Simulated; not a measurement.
Input for the program: R-MP2/cc-pVTZ on C2H2 (SMILES C#C).

Input:
```yaml
crystal:
  periodic: [false, false, false]
  atoms:
    - {symbol: C, position_ang: [-0.00000000, -0.00000000, -0.59839536]}
    - {symbol: C, position_ang: [0.00000000, 0.00000000, 0.59839536]}
    - {symbol: H, position_ang: [-0.00000000, -0.00000000, -1.66106504]}
    - {symbol: H, position_ang: [0.00000000, 0.00000000, 1.66106504]}
basis:
  gaussian:
    orbitals: cc-pVTZ
magnetization: {spin_polarized: false}
correlation: {method: mp2, electrons: outside_noble_gas}
accuracy: high
relax: {f_tol: 0.0005, max_steps: 60}
scf: {lower_state_search: off}
output: {forces: true}
```

Program output:

```
WARN dft: RAYON_NUM_THREADS=2 ignored (pool sized by the plan → 2); use --threads N
Functional definition: HF
these checks for a lower state are left out or cut short: starts, cluster_reference, orbital_swaps, neighbouring_geometries, increment
integrals: 0.09 GiB planned
1359 factors; integrals over basis functions are off by at most 1.6e-9 eV
mean field: 0.16 GiB planned
mean field evaluation 1: about -2089.8155 eV, gradient 2.3e1 eV
mean field evaluation 2: about -2089.8168 eV, gradient 2.3e1 eV
mean field evaluation 4: about -2091.1823 eV, gradient 1.7e0 eV
mean field evaluation 8: about -2091.1922 eV, gradient 2.9e-5 eV
mean field -2091.19219327 eV, -76.8498956417 hartree, gradient 3.4e-9 eV, S^2 0.000000; 0 other end points of the search recorded, 0 dependent functions left out
2 core orbitals not correlated
reference -2091.19219327 eV, -76.8498956417 hartree; 5, 5 occupied and 81, 81 virtual orbitals, 1359 factors
densities: 0.20 GiB planned
second order -8.40564015 eV of doubles, -0.00000000 eV of singles
the calculation of the forces begins
mean field evaluation 16: about -2091.1922 eV, gradient 3.4e-9 eV
relax step   1: F+E_penalty+E_count = -2099.59783342 eV  Δ(F+E_penalty+E_count) = +0.000e0 eV  max|allowed force component| = 1.558e0 eV/Å  Δτ_max = 0.0000 Å  (44 SCF iters, accepted)
these checks for a lower state are left out or cut short: starts, cluster_reference, orbital_swaps, neighbouring_geometries, increment
integrals: 0.09 GiB planned
1359 factors; integrals over basis functions are off by at most 1.6e-9 eV
mean field: 0.16 GiB planned
mean field -2091.15357357 eV, -76.8484763940 hartree, gradient 1.3e-8 eV, S^2 0.000000; 0 other end points of the search recorded, 0 dependent functions left out
2 core orbitals not correlated
reference -2091.15357357 eV, -76.8484763940 hartree; 5, 5 occupied and 81, 81 virtual orbitals, 1359 factors
densities: 0.20 GiB planned
second order -8.45510043 eV of doubles, -0.00000000 eV of singles
the calculation of the forces begins
relax step   2: F+E_penalty+E_count = -2099.60867400 eV  Δ(F+E_penalty+E_count) = -1.084e-2 eV  max|allowed force component| = 3.087e-2 eV/Å  Δτ_max = 0.0071 Å  (43 SCF iters, accepted)
these checks for a lower state are left out or cut short: starts, cluster_reference, orbital_swaps, neighbouring_geometries, increment
integrals: 0.09 GiB planned
1359 factors; integrals over basis functions are off by at most 1.6e-9 eV
mean field: 0.16 GiB planned
mean field evaluation 32: about -2091.1524 eV, gradient 2.1e-5 eV
mean field -2091.15238317 eV, -76.8484326476 hartree, gradient 5.7e-8 eV, S^2 0.000000; 0 other end points of the search recorded, 0 dependent functions left out
2 core orbitals not correlated
reference -2091.15238317 eV, -76.8484326476 hartree; 5, 5 occupied and 81, 81 virtual orbitals, 1359 factors
densities: 0.20 GiB planned
second order -8.45629655 eV of doubles, -0.00000000 eV of singles
the calculation of the forces begins
relax step   3: F+E_penalty+E_count = -2099.60867973 eV  Δ(F+E_penalty+E_count) = -5.728e-6 eV  max|allowed force component| = 7.649e-4 eV/Å  Δτ_max = 0.0002 Å  (31 SCF iters, accepted)
these checks for a lower state are left out or cut short: starts, cluster_reference, orbital_swaps, neighbouring_geometries, increment
integrals: 0.09 GiB planned
1359 factors; integrals over basis functions are off by at most 1.6e-9 eV
mean field: 0.16 GiB planned
mean field -2091.15233503 eV, -76.8484308782 hartree, gradient 2.4e-8 eV, S^2 0.000000; 0 other end points of the search recorded, 0 dependent functions left out
2 core orbitals not correlated
reference -2091.15233503 eV, -76.8484308782 hartree; 5, 5 occupied and 81, 81 virtual orbitals, 1359 factors
densities: 0.20 GiB planned
second order -8.45634472 eV of doubles, -0.00000000 eV of singles
the calculation of the forces begins
relax step   4: F+E_penalty+E_count = -2099.60867975 eV  Δ(F+E_penalty+E_count) = -1.945e-8 eV  max|allowed force component| = 1.148e-4 eV/Å  Δτ_max = 0.0000 Å  (28 SCF iters, accepted)
Total energy: -2099.60867975 eV, -77.1591958148 hartree
Atom 0 at    -0.000000     0.000000    -0.605690 Å, force     0.000000    -0.000000     0.000115 eV/Å
Atom 1 at     0.000000     0.000000     0.605690 Å, force     0.000000     0.000000    -0.000115 eV/Å
Atom 2 at    -0.000000    -0.000000    -1.667206 Å, force    -0.000000     0.000000    -0.000091 eV/Å
Atom 3 at     0.000000    -0.000000     1.667206 Å, force    -0.000000    -0.000000     0.000091 eV/Å
Dipole moment:     0.000000     0.000000    -0.000000 e Å
Checks for a lower state left out: starts, cluster_reference, orbital_swaps, neighbouring_geometries, increment
```

The calculation finished and met its thresholds.

Cost: very roughly 10 core-seconds.
